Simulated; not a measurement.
Nudged elastic band run: CH5OSi, charge -1

The input (input.yaml):

```yaml
crystal:
  periodic: [false, false, false]
  atoms:
    - { symbol: C, position_ang: [-0.557439, 0.785934, -0.492593] }
    - { symbol: Si, position_ang: [0.98045, -0.425858, -0.177078] }
    - { symbol: O, position_ang: [0.187637, -1.591196, 0.939861] }
    - { symbol: H, position_ang: [-1.268534, 0.374328, -1.246774] }
    - { symbol: H, position_ang: [-0.206898, 1.770082, -0.885251] }
    - { symbol: H, position_ang: [-1.144818, 0.98509, 0.435406] }
    - { symbol: H, position_ang: [1.614884, 0.54751, 0.899126] }
    - { symbol: H, position_ang: [0.394728, -2.44588, 0.527305] }
total_charge: -1
basis:
  gaussian: { orbitals: def2-SVP }
hamiltonian:
  xc: pbe
neb:
  order_check: false
  images: 7
  f_tol: 0.05
  max_iterations: 60
  final_atoms:
    - { symbol: C, position_ang: [-0.58862808, 0.6559793, -0.43416376] }
    - { symbol: Si, position_ang: [0.4837485, -0.67547261, 0.48831864] }
    - { symbol: O, position_ang: [-0.2478494, -1.56031447, 1.58892359] }
    - { symbol: H, position_ang: [-1.43996515, 0.1804777, -0.97095816] }
    - { symbol: H, position_ang: [0.00901787, 1.22802064, -1.18121535] }
    - { symbol: H, position_ang: [-1.02349038, 1.38566022, 0.28520536] }
    - { symbol: H, position_ang: [1.68782374, 0.20501061, 0.95394716] }
    - { symbol: H, position_ang: [1.1193529, -1.41935139, -0.73005547] }
  initial_path:
    images:
      - { positions_ang: [[-0.557439, 0.785934, -0.492593], [0.98045, -0.425858, -0.177078], [0.187637, -1.591196, 0.939861], [-1.268534, 0.374328, -1.246774], [-0.206898, 1.770082, -0.885251], [-1.144818, 0.98509, 0.435406], [1.614884, 0.54751, 0.899126], [0.394728, -2.44588, 0.527305]] }
      - { positions_ang: [[-0.56542286, 0.78707685, -0.48771701], [0.9117868, -0.45765608, -0.14714757], [0.07898731, -1.57017192, 0.96991045], [-1.29401999, 0.3795078, -1.2171955], [-0.1791775, 1.72742089, -0.9199728], [-1.13173288, 1.04867523, 0.42478802], [1.60284354, 0.46669213, 0.91335125], [0.57674558, -2.38153489, 0.46398516]] }
      - { positions_ang: [[-0.57340672, 0.7882197, -0.48284102], [0.84312361, -0.48945417, -0.11721713], [-0.02966238, -1.54914783, 0.99995989], [-1.31950598, 0.3846876, -1.187617], [-0.15145701, 1.68475977, -0.95469461], [-1.11864776, 1.11226045, 0.41417005], [1.59080308, 0.38587425, 0.92757651], [0.75876316, -2.31718977, 0.40066532]] }
      - { positions_ang: [[-0.58139058, 0.78936255, -0.47796503], [0.77446041, -0.52125225, -0.0872867], [-0.13831208, -1.52812375, 1.03000934], [-1.34499197, 0.3898674, -1.1580385], [-0.12373651, 1.64209866, -0.98941641], [-1.10556265, 1.17584568, 0.40355207], [1.57876263, 0.30505638, 0.94180176], [0.94078074, -2.25284466, 0.33734548]] }
      - { positions_ang: [[-0.58937443, 0.7905054, -0.47308905], [0.70579722, -0.55305034, -0.05735626], [-0.24696177, -1.50709967, 1.06005879], [-1.37047795, 0.39504719, -1.12846], [-0.09601602, 1.59943755, -1.02413822], [-1.09247753, 1.2394309, 0.39293409], [1.56672217, 0.22423851, 0.95602702], [1.12279832, -2.18849955, 0.27402564]] }
      - { positions_ang: [[-0.58918785, 0.75687387, -0.46335772], [0.65028504, -0.5836559, 0.07906246], [-0.24718367, -1.52040337, 1.19227499], [-1.38784975, 0.34140482, -1.08908454], [-0.06975755, 1.50658332, -1.0634075], [-1.07523074, 1.27598823, 0.36600191], [1.59699756, 0.21943154, 0.95550705], [1.12193696, -1.99621251, 0.02300536]] }
      - { positions_ang: [[-0.58900126, 0.72324235, -0.4536264], [0.59477286, -0.61426147, 0.21548119], [-0.24740558, -1.53370707, 1.32449119], [-1.40522155, 0.28776245, -1.04970908], [-0.04349907, 1.41372909, -1.10267679], [-1.05798395, 1.31254556, 0.33906973], [1.62727296, 0.21462456, 0.95498709], [1.12107561, -1.80392547, -0.22801492]] }
      - { positions_ang: [[-0.58881467, 0.68961082, -0.44389508], [0.53926068, -0.64486704, 0.35189991], [-0.24762749, -1.54701077, 1.45670739], [-1.42259335, 0.23412008, -1.01033362], [-0.0172406, 1.32087486, -1.14194607], [-1.04073717, 1.34910289, 0.31213755], [1.65754835, 0.20981759, 0.95446712], [1.12021425, -1.61163843, -0.4790352]] }
      - { positions_ang: [[-0.58862808, 0.6559793, -0.43416376], [0.4837485, -0.67547261, 0.48831864], [-0.2478494, -1.56031447, 1.58892359], [-1.43996515, 0.1804777, -0.97095816], [0.00901787, 1.22802064, -1.18121535], [-1.02349038, 1.38566022, 0.28520536], [1.68782374, 0.20501061, 0.95394716], [1.1193529, -1.41935139, -0.73005547]] }
```

Run as:

```bash
$ dft run input.yaml --threads 1 --pin off --max-ram 2048MiB --backend cpu --events-out ev --progress --plain --runs-dir out
```

Output, in part (warnings, iteration lines, the closing report on the highest movable image, with atoms numbered from 0; the dipole of an ion depends on the origin):

```
NEB end point (image 0): max|allowed force component| = 1.841e-2 eV/Å (the criterion of neb.relax_end_points is 1.000e-2)
NEB end point (image 8): max|allowed force component| = 2.161e-3 eV/Å (the criterion of neb.relax_end_points is 1.000e-2)
NEB iter   1: max|band force component| = 4.283e0 eV/Å  barrier→ = 2.4402 eV  barrier← = 3.2896 eV  Δτ_max = 0.2000 Å  (252 SCF iters)
NEB iter   2: max|band force component| = 2.645e0 eV/Å  barrier→ = 1.7468 eV  barrier← = 2.5962 eV  Δτ_max = 0.2000 Å  (225 SCF iters)
NEB iter   3: max|band force component| = 1.478e1 eV/Å  barrier→ = 1.6999 eV  barrier← = 2.5493 eV  Δτ_max = 0.0644 Å  (219 SCF iters)
NEB iter   4: max|band force component| = 1.386e1 eV/Å  barrier→ = 1.6013 eV  barrier← = 2.4507 eV  Δτ_max = 0.1479 Å  (198 SCF iters)
NEB iter   5: max|band force component| = 2.521e0 eV/Å  barrier→ = 1.4475 eV  barrier← = 2.2969 eV  Δτ_max = 0.0911 Å  (202 SCF iters)
NEB iter   6: max|band force component| = 1.115e0 eV/Å  barrier→ = 1.4776 eV  barrier← = 2.3270 eV  Δτ_max = 0.0212 Å  (197 SCF iters)
NEB iter   7: max|band force component| = 1.202e0 eV/Å  barrier→ = 1.4735 eV  barrier← = 2.3229 eV  CI = image 3  Δτ_max = 0.1977 Å  (201 SCF iters)
NEB iter   8: max|band force component| = 7.076e-1 eV/Å  barrier→ = 1.6507 eV  barrier← = 2.5001 eV  CI = image 3  Δτ_max = 0.0801 Å  (210 SCF iters)
NEB iter   9: max|band force component| = 1.694e-1 eV/Å  barrier→ = 1.6411 eV  barrier← = 2.4905 eV  CI = image 3  Δτ_max = 0.0344 Å  (198 SCF iters)
NEB iter  10: max|band force component| = 1.321e-1 eV/Å  barrier→ = 1.6347 eV  barrier← = 2.4841 eV  CI = image 3  Δτ_max = 0.0562 Å  (198 SCF iters)
NEB iter  11: max|band force component| = 3.443e-2 eV/Å  barrier→ = 1.6330 eV  barrier← = 2.4824 eV  CI = image 3  Δτ_max = 0.0000 Å  (385 SCF iters)
Total energy: -11029.06140272 eV, -405.3105307837 hartree
Atom 0 at    -0.561141     0.773836    -0.485766 Å, force    -0.012908    -0.017603     0.002647 eV/Å
Atom 1 at     0.698858    -0.556446     0.184588 Å, force    -0.004724     0.038865    -0.008859 eV/Å
Atom 2 at    -0.055700    -1.702081     1.182865 Å, force    -0.002712    -0.028483     0.009432 eV/Å
Atom 3 at    -1.320405     0.314623    -1.156609 Å, force     0.008742     0.005871    -0.000624 eV/Å
Atom 4 at    -0.064266     1.603924    -1.037366 Å, force     0.004203     0.015801    -0.006095 eV/Å
Atom 5 at    -1.116951     1.215869     0.377145 Å, force    -0.006436     0.009703    -0.001635 eV/Å
Atom 6 at     1.666378     0.443489     0.926609 Å, force     0.009141    -0.008405    -0.005372 eV/Å
Atom 7 at     0.753236    -2.093204     0.008537 Å, force     0.004694    -0.015748     0.010507 eV/Å
Dipole moment:    -0.261480     0.395773    -0.273898 e Å
```

The run converged. A vibrational analysis at the climbing image gives one clearly imaginary mode, 1339i cm⁻¹: a first-order saddle point. The orbitals stay closed-shell, which can raise the energy where a bond breaks towards radicals; this wasn't checked here. Limits of this set-up: an anion without diffuse functions.

Final band (atoms are numbered from 1 in the order of the input):

| image | path coordinate (Å) | energy (eV) | O3–H8 (Å) | Si2–H8 (Å) |
| --- | --- | --- | --- | --- |
| 0 | 0.00 | 0.00 | 0.97 | 2.22 |
| 1 | 0.41 | 0.04 | 0.97 | 2.10 |
| 2 | 0.82 | 0.62 | 1.05 | 1.74 |
| 3 | 1.23 | 1.63 | 1.48 | 1.55 |
| 4 | 1.58 | 0.96 | 1.86 | 1.52 |
| 5 | 1.92 | -0.13 | 2.23 | 1.54 |
| 6 | 2.26 | -0.70 | 2.54 | 1.55 |
| 7 | 2.60 | -0.84 | 2.68 | 1.56 |
| 8 | 2.94 | -0.85 | 2.70 | 1.56 |

Run time: 3.2 min on 1 thread of AMD EPYC (Zen 3), on a shared host, peak memory 0.13 GiB.
